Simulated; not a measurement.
Bulk modulus (GPa) of 28 elemental solids other than molecular ones, computed with PBE (plane waves, PAW) and with HSE06 (PAW). The set holds measured phases with no doubt noted on the run or the magnetic state but for the caveats below. 1 more of the class has both values but isn't in it, for one of these reasons: built or high-temperature cells, doubts on the run or the magnetic state, unlike cells, values of zero, layered or molecular crystals. Solids without a value at one level (not run, failed, or a magnetic order lost), or held back for tests, aren't counted.

All rows, in order of the shift (worked out from unrounded values):

| solid | PBE | HSE06 | shift (%) |
|---|---|---|---|
| bcc Fe | 197 | 166 | -15.6 |
| fcc Ni | 197 | 180 | -8.8 |
| fcc Cu | 141 | 129 | -8.5 |
| bcc Ba | 8.70 | 7.98 | -8.3 |
| fcc Ag | 91.5 | 86.5 | -5.5 |
| bcc Li | 13.9 | 13.4 | -3.8 |
| bcc K | 3.58 | 3.47 | -3.1 |
| bcc Na | 7.77 | 7.53 | -3.0 |
| bcc Rb | 2.78 | 2.70 | -2.9 |
| bcc Cs | 1.96 | 1.92 | -1.9 |
| fcc Sr | 11.6 | 11.5 | -1.0 |
| fcc Ca | 17.4 | 17.3 | -0.4 |
| bcc Ta | 194 | 198 | +2.0 |
| fcc Pd | 168 | 175 | +4.2 |
| fcc Au | 139 | 146 | +5.0 |
| bcc Nb | 169 | 180 | +6.2 |
| fcc Al | 76.9 | 82.6 | +7.3 |
| fcc Pb | 39.2 | 42.2 | +7.6 |
| diamond | 433 | 470 | +8.4 |
| bcc W | 303 | 335 | +10.7 |
| diamond-structure Si | 88.7 | 98.3 | +10.9 |
| fcc Pt | 248 | 277 | +11.6 |
| bcc Mo | 259 | 293 | +13.0 |
| fcc Rh | 257 | 291 | +13.2 |
| bcc V | 182 | 207 | +13.4 |
| fcc Ir | 347 | 397 | +14.3 |
| diamond-structure Ge | 59.0 | 72.5 | +23 |
| grey tin (α-Sn) | 35.1 | 43.7 | +25 |

The shift from PBE to HSE06 has a median of +4.6 %, and eight in ten lie between -8.3 % and +13.7 %; HSE06 is the larger in 16 of 28. Each level is at its own cell, so the shift holds the change of volume too.

The program's runs of these crystals have no spin polarisation, but for bcc Fe, fcc Ni. A magnetic state wasn't tried for fcc Pd, bcc V, fcc Pt, fcc Rh with meta-GGA or hybrid levels, which favour moments.

Density-functional runs with spin start from parallel moments for bcc Fe, parallel moments for fcc Ni.

Spin–orbit coupling is left out, also for the solids with elements from indium on (bcc Ta, fcc Pt, bcc Ba, grey tin (α-Sn), bcc W, fcc Ir, bcc Cs, fcc Pb, fcc Au); its size isn't shown.

Each level is taken at its own relaxed cell. Caveats: the gap of the solid is closed in this run (PBE: diamond-structure Ge). The program's density-functional and Hartree–Fock values are scalar-relativistic unless marked +SOC, with PAW data made under PBE.
